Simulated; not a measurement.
Input (wB97M-V/def2-TZVPD):

Input:
```yaml
crystal:
  periodic: [false, false, false]
  atoms:
    - {symbol: C, position_ang: [-0.00000000, -0.00000000, -1.11416072]}
    - {symbol: S, position_ang: [0.00000000, 0.00000000, 0.41781027]}
basis:
  gaussian:
    orbitals: def2-TZVPD
hamiltonian:
  xc: {name: wB97M-V}
total_charge: 1
magnetization: {spin_polarized: true, initial_magnetization: 1}
```

End of the output:

```
Functional definition: wB97M-V
integrals: 0.02 GiB planned
470 factors; their error is unknown
integrals: 0.05 GiB planned
108 factors; integrals over basis functions are off by at most 1.3e-4 eV
mean field: 0.32 GiB planned
mean field evaluation 1: about -11857.2978 eV, gradient 1.4e1 eV
mean field evaluation 2: about -11857.8177 eV, gradient 9.4e0 eV
mean field evaluation 4: about -11858.2912 eV, gradient 1.1e0 eV
mean field evaluation 8: about -11858.3568 eV, gradient 2.1e-1 eV
mean field evaluation 16: about -11858.3793 eV, gradient 6.9e-5 eV
mean field -11858.37927614 eV, -435.7874005000 hartree, gradient 6.8e-5 eV, S^2 0.802866; 1 other end points of the search recorded, 0 dependent functions left out
reference -11858.37930398 eV, -435.7874015230 hartree; 11, 10 occupied and 72, 73 virtual orbitals, 470 factors
Total energy: -11858.37930398 eV, -435.7874015230 hartree
```
